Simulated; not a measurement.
A geometry optimisation was started from the structure below. [CHO]+ (intended: bonds C1–O2, C1–H3), bond C1-H3 stretched by 0.5 A.

```xyz
3

C      0.1690     0.0020     0.0021
O      1.2594     0.0150     0.0161
H     -1.4285    -0.0169    -0.0183
```
Charge +1, spin multiplicity 1.

### Question
Describe the outcome of relaxing it with PBE/6-31G, restricted as run.

### Answer
After 8 energy evaluations the energy has fallen by 44.5 kcal/mol and the intended bonds are there. Against the start: Newly counted as bonds: C1–H3 (1.60 → 1.10 Å). The end point (C∞v): minimum.

Final geometry:
Bonds (Å): C1–O2 1.140, C1–H3 1.102; angles (°): O2–C1–H3 180.0.

Bonds are judged by distance (1.2 times the sum of covalent radii, 1.32 for bridging hydrogen, 1.5 where pieces are held stiffly; atoms across a flat four-ring of two O, N, S or halogen bridges, and doubly bridged s-block atoms, are not joined).
